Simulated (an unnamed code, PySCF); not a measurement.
Species: CH7FNSi2 (charge 0, doublet). It need not be the lowest isomer of its formula. 
Geometry from a B3LYP-D3(BJ)/def2-TZVP (unnamed code) optimisation:
SMILES: C[Si@H](F)N[SiH2]
```xyz
12

Si     0.7471     0.6045    -0.3982
C      1.6394    -1.0178    -0.4606
F      1.3215     1.4379     0.8556
N     -0.9527     0.3709    -0.2418
Si    -1.8688    -0.9513     0.4187
H      0.9919     1.4620    -1.5757
H      1.3002    -1.6218    -1.3039
H      2.7122    -0.8477    -0.5697
H      1.4836    -1.5934     0.4536
H     -1.5056     1.2015    -0.4183
H     -1.1343    -2.2106     0.1237
H     -3.2048    -0.9649    -0.2422
```
Charge 0, spin multiplicity 2.


Quantity: enthalpy of formation at 298 K (from the atomisation energy, B3LYP-D3(BJ)/def2-TZVP harmonic zero-point and thermal terms from the unnamed code, and the atoms' enthalpies of formation in the G2/97 table, which holds older values for B and Si; no spin-orbit terms, and no core term in the frozen-core levels), in kJ/mol. Cores are frozen in the correlated levels unless marked. UHF or UKS for open shells. Spin-orbit coupling is left out. Non-relativistic. The coupled-cluster limit lacks core correlation, which all-electron functionals hold. Basis-set limits of correlation are two-point, X^-3; Hartree-Fock from the larger set. [CCSD(T)-MP2]/basis is that difference in the basis named.

```json
[
 {"level": "HF/6-31G", "program": "unnamed code", "enthalpy of formation at 298 K (kJ/mol)": "1170.8"},
 {"level": "PBE-D3(BJ)/def2-TZVPD", "program": "unnamed code + dftd3", "enthalpy of formation at 298 K (kJ/mol)": "-420.0"},
 {"level": "PBE0-D4/def2-TZVP", "program": "unnamed code + dftd4", "enthalpy of formation at 298 K (kJ/mol)": "-365.5"},
 {"level": "BHLYP-D4/def2-TZVPD", "program": "unnamed code + dftd4", "enthalpy of formation at 298 K (kJ/mol)": "-305.8"},
 {"level": "TPSSh-D3(BJ)/def2-TZVPD", "program": "PySCF + dftd3", "enthalpy of formation at 298 K (kJ/mol)": "-435.7"},
 {"level": "r2SCANh-D4/def2-TZVPD", "program": "unnamed code + dftd4", "enthalpy of formation at 298 K (kJ/mol)": "-374.6"},
 {"level": "M06-2X/def2-TZVPD", "program": "PySCF", "enthalpy of formation at 298 K (kJ/mol)": "-399.3"}
]
```

Task: What does RI-MP2/CBS(cc-pV(T+d)Z,cc-pV(Q+d)Z)+[CCSD(T)-MP2]/cc-pV(T+d)Z (unnamed code) give?

Result: -404.0 kJ/mol, so M06-2X/def2-TZVPD differs from it by 4.7 kJ/mol.
